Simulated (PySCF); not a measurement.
How exact exchange moves a shielding

Molecule: SMILES F/C=C/C(F)F, C3H3F3.

Atom-mapped SMILES (the numbers label the heavy atoms): `[F:1]/[CH:2]=[CH:3]/[CH:4]([F:5])[F:6]`; H(Xn) means a hydrogen on atom n.

GIAO shieldings (ppm, equivalent atoms averaged) in PySCF on the PBE0-D3(BJ)/def2-SVP geometry, basis pcSseg-2, gas phase, non-relativistic:

| functional | exact exchange (%) | σ(F1) | σ(F5/F6) | σ(C4) |
| --- | --- | --- | --- | --- |
| BLYP | 0 | 273.9 | 289.1 | 50.9 |
| BP86 | 0 | 273.7 | 292.8 | 56.0 |
| PBE | 0 | 271.6 | 290.9 | 55.9 |
| B3LYP | 20 | 293.2 | 304.1 | 59.1 |
| PBE0 | 25 | 295.3 | 309.2 | 65.5 |
| mPW1PW91 | 25 | 295.9 | 310.1 | 64.9 |
| HF | 100 | 349.6 | 347.0 | 87.8 |

Q: Fit each shielding as a line in the percentage of exact exchange.

A: σ(F1) = 274.8 + 0.76 x (rms 2.1 ppm); σ(F5/F6) = 292.6 + 0.56 x (rms 2.3 ppm); σ(C4) = 54.7 + 0.34 x (rms 2.1 ppm). The functionals also differ in their semilocal parts, which the line can't hold; Hartree–Fock has no correlation at all.

Q: What does the line predict for BHandHLYP (50 %), and what does the run give?

A: σ(F1): 312.8 predicted, 317.9 computed; σ(F5/F6): 320.6 predicted, 322.0 computed; σ(C4): 71.7 predicted, 70.1 computed ppm.

Time and hardware: 8 timed runs behind this (inputs of 9 atoms) took 24 to 49 s of wall time each (median 40 s), on one thread of Arm Neoverse V1. For example: HF/pcSseg-2 NMR shielding, 24 s; PBE/pcSseg-2 NMR shielding, 36 s; PBE0/pcSseg-2 NMR shielding, 41 s; BLYP/pcSseg-2 NMR shielding, 49 s. This isn't a like-for-like benchmark. The hosts were shared, so the times are rough.
